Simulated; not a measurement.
**Volume per atom (Å³)**

A. Hf (hcp, P6₃/mmc)
B. Ta (bcc, Im-3m)
C. W (bcc, Im-3m)
D. Re (hcp, P6₃/mmc)
E. Os (hcp, P6₃/mmc)
F. Ir (fcc, Fm-3m)
G. Au (fcc, Fm-3m)

Plane-wave PAW calculations with the program, its PAW set soft_1. Each column's cells are at rest at that level. The structures are the rest points that the relaxations reached, not proven lowest.

```tsv
cell	PBE	r2SCAN (own geometry)
A	22.55	?
B	18.31	18.07
C	16.14	?
D	14.96	?
E	14.28	?
F	14.50	?
G	17.97	?
```

### Question
What belongs in the gaps?

### Answer

- A, r2SCAN (own geometry): 22.36
- C, r2SCAN (own geometry): 15.92
- D, r2SCAN (own geometry): 14.70
- E, r2SCAN (own geometry): 14.03
- F, r2SCAN (own geometry): 14.22
- G, r2SCAN (own geometry): 17.54
